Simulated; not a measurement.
C5H8 can be A, `CC=C=CC`, or B, `C1C[C@H]2C[C@@H]12`.

Calculated with an electronic-structure code (gas phase, PBE0-D4/def2-TZVP geometries, no zero-point term in ΔE). CCSD(T)/CBS adds triple-zeta CCSD(T) − MP2 to the extrapolated MP2 energy (def2 sets, frozen cores). Functionals use def2-TZVPP.

Task: Which isomer does CCSD(T)/CBS put lower? Give the gap. (Best estimate.)

Result: The calculation gave: A, by 3.8 kcal/mol.

Task: Give E(B) − E(A) in kcal/mol with CCSD(T)/def2-SVP, LDA (SPW92), CCSD/def2-TZVPP, BLYP-D4, HF/def2-TZVPP, CCSD(T)/def2-TZVPP, PBE-D4. (Estimate.)

Result: the program gave: CCSD(T)/def2-SVP 2.7, LDA (SPW92) -3.6, CCSD/def2-TZVPP 3.3, BLYP-D4 14.9, HF/def2-TZVPP 10.2, CCSD(T)/def2-TZVPP 3.6, PBE-D4 4.0. The order is the other way round with LDA (SPW92).

Task: Does the order hold for the free energy at 298.15 K (harmonic terms from PBE0-D4)? (Estimate.)

Result: Computed: Yes: G(B) − G(A) = +7.6 kcal/mol.

Largest T1 diagnostic: 0.011.

From PBE to PBE0 (25 % exact exchange), in def2-TZVPP and without D4, E(B) − E(A) moves by −4.5 kcal/mol. At CCSD(T), def2-SVP lies −1.1 kcal/mol from the extrapolated value and def2-TZVPP −0.2 kcal/mol.

Wall times of runs on species here (13 atoms): BLYP-D4/def2-TZVPP single point (2 runs), 1.8 to 2.3 s each; PBE0-D4/def2-TZVP vibrational analysis (2 runs), 95 s to 2.2 min each. They ran on 4 threads of Arm Neoverse V1 or Arm Neoverse V2. The hosts were shared with other jobs. The program was a development build.
